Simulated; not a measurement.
## Ligand exchange: C3H5F + SiH2(NH2)(SiH3) → C3H7N + SiH2(SiH3)F

Species: C3H5F (allyl fluoride) `C=CCF`, singlet; SiH2(NH2)(SiH3), singlet; C3H7N (allylamine) `C=CCN`, singlet; SiH2(SiH3)F, singlet. The partners trade F for NH2: C–F and Si–NH2 bonds give way to C–NH2 and Si–F.

Shapes, held fixed at every level: PBE0-D4/def2-TZVP. Flexible molecules stand in one conformer, not always the lowest. Programs: an electronic-structure code. Electronic energies: no zero-point or thermal term.

Question: Estimate ΔE of this reaction.

Answer: The highest level, CCSD(T)/CBS estimate, gives ΔE = -86.9 kJ/mol; the levels span -86.9 to -78.5. The column of differences is taken from that level and isn't an error. No measured value is set beside it here. The CBS estimate extrapolates MP2 from def2-TZVPP and def2-QZVPP and adds CCSD(T) − MP2 in the triple-zeta set, cores frozen.

| level | kind | ΔE (kJ/mol) | less CCSD(T)/CBS estimate |
| --- | --- | --- | --- |
| HF/def2-TZVPP | Hartree–Fock | -84.2 | +2.7 |
| r2SCAN-D4/def2-TZVPP | meta-GGA | -79.5 | +7.4 |
| B3LYP-D4/def2-TZVPP | global hybrid | -79.4 | +7.5 |
| PBE0-D4/def2-TZVPP | global hybrid | -78.5 | +8.4 |
| wB97M-V/def2-TZVPP | range-separated hybrid | -80.4 | +6.5 |
| B2PLYP/def2-TZVPP | double hybrid | -83.5 | +3.4 |
| CCSD(T)/CBS estimate | coupled cluster or CI | -86.9 | 0.0 |

Run times: 27 of the runs behind this (inputs of 8 to 11 atoms) needed 1.8 to 86 s of wall time each (median 5.5 s), on 1 to 2 threads of AMD EPYC 9R45 (Zen 5), where recorded, plus one NVIDIA H100 GPU for one of the runs. Some hosts and some GPUs were shared, so the times are rough. The program was a development build.
